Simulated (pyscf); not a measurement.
HO–Cd–OH + ammonia (NH₃) → H₂N–Cd–OH + water (H₂O) (four-centre exchange; singlet surface; Cd–O, H–N broken, Cd–N, H–O formed). Single points on ωB97X-D3(BJ)/def2-SVP structures (PySCF, gas phase). Energies in eV from the separated reactants.

```tsv
level	barrier	reaction energy
ωB97X-D3(BJ)/def2-TZVP	-0.06	+0.15
PBE/def2-TZVP	-0.02	+0.18
r²SCAN/def2-TZVP	-0.06	+0.19
B3LYP-D3(BJ)/def2-TZVP	0.01	+0.17
M06-2X/def2-TZVP	-0.18	+0.15
ωB97M-D3(BJ)/def2-TZVP	-0.02	+0.15
```

On the reactant side the descent ends in an adduct with a Cd–N contact, 0.71 eV under the separated species and 0.65 eV under the saddle at ωB97X-D3(BJ)/def2-TZVP. On the product side the descent ends in a bound adduct, 0.53 eV under the separated species and 0.32 eV under the saddle at ωB97X-D3(BJ)/def2-TZVP. At ωB97X-D3(BJ)/def2-TZVP, PBE, r²SCAN, M06-2X, ωB97M-D3(BJ) the saddle lies under the separated reactants, which points to a path from their complex (located at ωB97X-D3(BJ) alone). At ωB97X-D3(BJ)/def2-TZVP, PBE, r²SCAN, B3LYP-D3(BJ), M06-2X, ωB97M-D3(BJ) the saddle lies under the separated products, which points to a path from their complex (located at ωB97X-D3(BJ) alone), and parting the products costs more than the saddle. What is counted as formed (Cd–N) is already present as a longer contact in the reactant adduct; forming that adduct is a step of its own. One saddle was located; it need not be the lowest between these sides. Elements past Kr carry the def2 core potentials, without spin-orbit coupling.
